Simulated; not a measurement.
# Rock-salt MgSe

Calculation: PBE0 (plane waves, PAW).

Run with plane-wave cutoff 460 eV, 8×8×8 k mesh, Fermi–Dirac smearing 0.01 eV, scalar-relativistic PAW data made under PBE.

Cell: measured lattice: a = b = c = 5.4600 Å, α = β = γ = 90.00°.

For rock-salt MgSe, the band gap comes out as 3.36 eV (on the SCF k mesh) (indirect) and the smallest direct gap on the k points sampled is 4.22 eV. The width of the whole s-p valence band is 14.21 eV.

Note: cell and atoms aren't relaxed at this level (pressure 0.2 GPa).

Spin–orbit coupling is not included.

Computed values are for the static lattice.

Computing time: about 100 core-seconds (a rough figure).

The program is a quantum-chemistry and plane-wave code.
